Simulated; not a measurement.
The input, for the program:

```yaml
crystal:
  periodic: [false, false, false]
  atoms:
    - {symbol: C, position_ang: [0.000000, 0.000000, 0.000000]}
    - {symbol: H, position_ang: [0.000000, 0.000000, 1.122532]}
basis:
  gaussian: {orbitals: def2-TZVP, point_charges: [{charge: 0.50, position_ang: [3.095, 0.659, -0.258]}]}
total_charge: 1
magnetization: {spin_polarized: false, initial_magnetization: 2}
correlation: {active_space: {window: {electrons: 2, orbitals: 6}}}
accuracy: high
output: {forces: true}
```

```sh
$ dft run in.yaml --threads 1 --pin off --events-out ev --progress --plain --max-ram 2393MiB
```

The program prints:

```
485 factors; integrals over basis functions are off by at most 4.4e-9 eV
mean field evaluation 1: about -1028.4580 eV, gradient 7.7e0 eV
mean field evaluation 2: about -1028.4587 eV, gradient 7.7e0 eV
mean field evaluation 4: about -1029.1881 eV, gradient 1.1e0 eV
mean field evaluation 8: about -1029.2095 eV, gradient 2.5e-3 eV
mean field evaluation 16: about -1029.1683 eV, gradient 6.7e-1 eV
mean field evaluation 32: about -1029.0977 eV, gradient 5.7e-6 eV
mean field -1029.20954440 eV, -37.8227531333 hartree, gradient 6.1e-8 eV, S^2 2.000000; 5 other end points of the search recorded, 0 dependent functions left out
reference -1029.20954440 eV, -37.8227531333 hartree; 4, 2 occupied and 33, 35 virtual orbitals, 485 factors
state -1029.37716231 eV, -37.8289129780 hartree
the calculation of the forces begins
Total energy: -1029.37716231 eV, -37.8289129780 hartree
Atom 0 at     0.000000     0.000000     0.000000 Å, force    -0.479083    -0.102008     0.383502 eV/Å
Atom 1 at     0.000000     0.000000     1.122532 Å, force    -0.103085    -0.021949    -0.297585 eV/Å
Dipole moment:    -0.038179    -0.008129     0.134084 e Å
```

Natural occupations: 0.9973 0.9973 0.0018 0.0018 0.0008 0.0008.

Forces (eV/Å):
```
C   -0.479 -0.102  0.384
H   -0.103 -0.022 -0.298
```

Ran on 1 thread of Arm Neoverse V1, shared host: 0.99 s wall, 0.17 GiB peak host memory.
